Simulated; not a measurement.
Born–Oppenheimer molecular dynamics of C₃H₅N₂O (11 atoms, charge -1, multiplicity 1). It starts from a relaxed structure.

Level of theory: RKS r2SCAN/6-31G.

| Item | Value |
| --- | --- |
| ensemble | NVT, Nosé–Hoover chain |
| time step | 0.5 fs |
| steps asked | 300 |
| set temperature | 300 K |
| thermostat | time constant 300 fs, chain length 5 |
| seed | 593397 |

Frames 1 fs apart, positions in Å, forces in eV/Å.

Velocities at 35.0 fs (Å/ps):

```
O 3.49 -0.90 -6.07
H -1.65 0.55 -6.37
C -3.40 5.47 -1.86
C 2.83 -0.39 4.88
N 0.83 -0.48 -3.88
C 2.52 -3.94 4.87
N -5.73 -0.05 4.29
H 0.93 5.63 -6.66
H -17.42 -9.66 6.17
H 12.49 2.96 0.43
H -4.85 8.51 3.17
```

```xyz
11
Properties=species:S:1:pos:R:3:forces:R:3 time_fs=35.0 energy_less_start_eV=0.141 T=180
O 0.362 -0.822 -1.829 -0.22 0.42 -0.35
H -0.322 -0.158 -2.132 0.42 -0.29 0.05
C -0.940 0.889 0.559 0.75 0.30 1.36
C 0.373 0.879 1.054 -0.59 0.08 -0.54
N 0.931 -0.385 0.544 0.60 -0.06 0.06
C -0.102 -0.960 -0.371 0.37 0.58 0.50
N -1.299 -0.229 -0.166 -0.71 0.32 -0.46
H -1.712 1.623 0.822 0.17 -0.16 -0.08
H 0.849 1.401 1.915 -0.45 -0.41 -0.85
H 1.833 -0.290 0.045 -0.46 -0.09 0.26
H -0.213 -2.030 -0.267 0.12 -0.69 0.07
11
Properties=species:S:1:pos:R:3:forces:R:3 time_fs=36.0 energy_less_start_eV=0.151 T=172
O 0.366 -0.823 -1.836 -0.31 0.43 -0.25
H -0.321 -0.159 -2.138 0.46 -0.35 0.11
C -0.943 0.894 0.558 1.13 -0.01 1.35
C 0.375 0.879 1.058 -1.09 -0.12 -1.07
N 0.932 -0.386 0.540 0.74 0.04 0.12
C -0.099 -0.963 -0.366 0.18 1.06 0.34
N -1.305 -0.229 -0.162 -0.44 0.29 -0.47
H -1.710 1.627 0.815 0.06 -0.05 -0.03
H 0.830 1.390 1.918 -0.17 -0.19 -0.48
H 1.843 -0.287 0.046 -0.68 -0.13 0.32
H -0.218 -2.025 -0.263 0.12 -0.95 0.06
11
Properties=species:S:1:pos:R:3:forces:R:3 time_fs=37.0 energy_less_start_eV=0.157 T=167
O 0.369 -0.823 -1.842 -0.24 0.29 -0.07
H -0.316 -0.163 -2.143 0.36 -0.26 0.09
C -0.945 0.900 0.558 1.42 -0.35 1.28
C 0.377 0.878 1.062 -1.56 -0.40 -1.69
N 0.934 -0.386 0.536 0.62 0.13 0.27
C -0.096 -0.966 -0.361 -0.03 1.18 0.21
N -1.312 -0.229 -0.158 -0.15 0.26 -0.46
H -1.708 1.632 0.808 -0.06 0.07 0.03
H 0.809 1.377 1.916 0.17 0.11 0.04
H 1.847 -0.286 0.051 -0.66 -0.15 0.27
H -0.221 -2.029 -0.259 0.15 -0.87 0.03
11
Properties=species:S:1:pos:R:3:forces:R:3 time_fs=38.0 energy_less_start_eV=0.165 T=160
O 0.372 -0.824 -1.848 -0.05 0.03 0.15
H -0.308 -0.169 -2.147 0.13 -0.05 0.02
C -0.946 0.905 0.559 1.55 -0.66 1.17
C 0.377 0.878 1.065 -1.87 -0.64 -2.21
N 0.936 -0.387 0.533 0.24 0.19 0.51
C -0.093 -0.968 -0.355 -0.28 0.97 0.11
N -1.318 -0.228 -0.154 0.13 0.25 -0.43
H -1.707 1.637 0.801 -0.14 0.16 0.08
H 0.790 1.365 1.914 0.47 0.38 0.54
H 1.844 -0.286 0.058 -0.40 -0.14 0.10
H -0.223 -2.041 -0.255 0.20 -0.49 -0.03
11
Properties=species:S:1:pos:R:3:forces:R:3 time_fs=39.0 energy_less_start_eV=0.178 T=149
O 0.375 -0.824 -1.855 0.21 -0.26 0.39
H -0.299 -0.176 -2.152 -0.16 0.21 -0.08
C -0.946 0.910 0.560 1.49 -0.88 1.04
C 0.376 0.876 1.065 -1.90 -0.70 -2.39
N 0.938 -0.387 0.530 -0.30 0.23 0.79
C -0.091 -0.969 -0.350 -0.52 0.58 0.01
N -1.324 -0.228 -0.151 0.41 0.23 -0.40
H -1.706 1.644 0.795 -0.13 0.18 0.12
H 0.775 1.356 1.917 0.61 0.50 0.75
H 1.838 -0.287 0.067 0.04 -0.10 -0.13
H -0.222 -2.058 -0.251 0.25 0.02 -0.10
11
Properties=species:S:1:pos:R:3:forces:R:3 time_fs=40.0 energy_less_start_eV=0.191 T=138
O 0.378 -0.824 -1.861 0.40 -0.49 0.59
H -0.291 -0.182 -2.156 -0.37 0.40 -0.15
C -0.945 0.914 0.563 1.21 -0.99 0.89
C 0.374 0.874 1.064 -1.61 -0.52 -2.09
N 0.940 -0.387 0.527 -0.84 0.25 1.05
C -0.089 -0.970 -0.344 -0.73 0.20 -0.10
N -1.330 -0.227 -0.148 0.67 0.21 -0.37
H -1.707 1.652 0.790 -0.03 0.11 0.13
H 0.766 1.352 1.928 0.55 0.39 0.56
H 1.832 -0.290 0.073 0.47 -0.05 -0.35
H -0.220 -2.075 -0.247 0.28 0.49 -0.15
11
Properties=species:S:1:pos:R:3:forces:R:3 time_fs=41.0 energy_less_start_eV=0.198 T=132
O 0.382 -0.825 -1.866 0.42 -0.53 0.69
H -0.287 -0.183 -2.163 -0.41 0.42 -0.14
C -0.942 0.917 0.566 0.77 -1.01 0.71
C 0.370 0.872 1.061 -1.06 -0.17 -1.43
N 0.941 -0.387 0.525 -1.15 0.27 1.18
C -0.087 -0.970 -0.339 -0.89 -0.05 -0.24
N -1.336 -0.226 -0.146 0.90 0.18 -0.34
H -1.708 1.662 0.786 0.12 -0.01 0.13
H 0.762 1.351 1.943 0.34 0.13 0.07
H 1.830 -0.293 0.077 0.68 -0.02 -0.45
H -0.214 -2.087 -0.246 0.29 0.79 -0.17
11
Properties=species:S:1:pos:R:3:forces:R:3 time_fs=42.0 energy_less_start_eV=0.202 T=128
O 0.385 -0.826 -1.872 0.24 -0.38 0.68
H -0.286 -0.181 -2.170 -0.25 0.26 -0.04
C -0.939 0.920 0.570 0.24 -0.98 0.52
C 0.365 0.870 1.057 -0.39 0.20 -0.68
N 0.942 -0.387 0.524 -1.09 0.30 1.14
C -0.086 -0.971 -0.333 -0.99 -0.12 -0.40
N -1.341 -0.225 -0.143 1.08 0.14 -0.31
H -1.708 1.671 0.783 0.27 -0.14 0.12
H 0.761 1.352 1.959 0.11 -0.15 -0.49
H 1.835 -0.296 0.076 0.53 -0.02 -0.38
H -0.207 -2.091 -0.246 0.25 0.88 -0.17
11
Properties=species:S:1:pos:R:3:forces:R:3 time_fs=43.0 energy_less_start_eV=0.210 T=122
O 0.389 -0.828 -1.877 -0.03 -0.12 0.59
H -0.288 -0.176 -2.178 0.01 0.00 0.10
C -0.936 0.921 0.574 -0.28 -0.95 0.30
C 0.360 0.868 1.052 0.27 0.48 -0.04
N 0.942 -0.386 0.523 -0.75 0.33 0.97
C -0.086 -0.972 -0.328 -1.03 0.01 -0.56
N -1.345 -0.224 -0.141 1.23 0.10 -0.28
H -1.706 1.679 0.782 0.37 -0.23 0.13
H 0.761 1.352 1.971 -0.06 -0.33 -0.90
H 1.845 -0.299 0.072 0.10 -0.03 -0.17
H -0.196 -2.087 -0.247 0.19 0.75 -0.15
11
Properties=species:S:1:pos:R:3:forces:R:3 time_fs=44.0 energy_less_start_eV=0.220 T=113
O 0.393 -0.829 -1.881 -0.29 0.12 0.49
H -0.290 -0.171 -2.185 0.25 -0.24 0.23
C -0.933 0.922 0.579 -0.73 -0.95 0.07
C 0.355 0.866 1.048 0.84 0.62 0.38
N 0.941 -0.386 0.524 -0.34 0.34 0.76
C -0.087 -0.972 -0.324 -1.02 0.33 -0.70
N -1.348 -0.223 -0.139 1.33 0.04 -0.25
H -1.700 1.685 0.781 0.38 -0.25 0.14
H 0.761 1.348 1.974 -0.14 -0.39 -1.08
H 1.855 -0.303 0.067 -0.37 -0.04 0.07
H -0.184 -2.077 -0.250 0.09 0.42 -0.11
11
Properties=species:S:1:pos:R:3:forces:R:3 time_fs=45.0 energy_less_start_eV=0.228 T=107
O 0.397 -0.830 -1.885 -0.43 0.27 0.44
H -0.289 -0.169 -2.190 0.39 -0.37 0.29
C -0.931 0.922 0.584 -1.05 -1.00 -0.15
C 0.351 0.864 1.043 1.26 0.60 0.53
N 0.940 -0.385 0.525 -0.06 0.32 0.58
C -0.089 -0.973 -0.320 -0.96 0.80 -0.81
N -1.351 -0.221 -0.137 1.38 -0.02 -0.23
H -1.690 1.688 0.782 0.29 -0.20 0.17
H 0.760 1.341 1.966 -0.10 -0.29 -1.00
H 1.862 -0.307 0.061 -0.71 -0.04 0.24
H -0.171 -2.062 -0.254 -0.01 -0.07 -0.06
11
Properties=species:S:1:pos:R:3:forces:R:3 time_fs=46.0 energy_less_start_eV=0.228 T=106
O 0.400 -0.832 -1.889 -0.43 0.27 0.44
H -0.285 -0.170 -2.192 0.37 -0.34 0.26
C -0.929 0.922 0.588 -1.20 -1.08 -0.34
C 0.348 0.863 1.039 1.49 0.44 0.41
N 0.939 -0.383 0.526 -0.03 0.27 0.48
C -0.091 -0.972 -0.317 -0.87 1.25 -0.86
N -1.352 -0.220 -0.136 1.40 -0.09 -0.21
H -1.678 1.690 0.785 0.12 -0.08 0.21
H 0.758 1.331 1.950 0.05 -0.07 -0.66
H 1.863 -0.311 0.059 -0.79 -0.01 0.30
H -0.158 -2.048 -0.259 -0.12 -0.56 -0.02
```

Of the whole run (150 fs, mean temperature of the second half 156 K): The conserved energy stayed within 0.13 meV per atom of its start (net change 0.047 meV per atom), so the integration is sound. The mean temperature of the second half is 48 % below the set value. A run of 0.15 ps of so small a system gives no equilibrium averages. Limits of this set-up: no polarisation functions, an anion without diffuse functions, the dipole of an ion depends on the origin.

The run took 18 min on 1 thread of Intel(R) Xeon(R) Processor @ 2.70GHz, with other jobs on the host, peak memory 0.12 GiB.
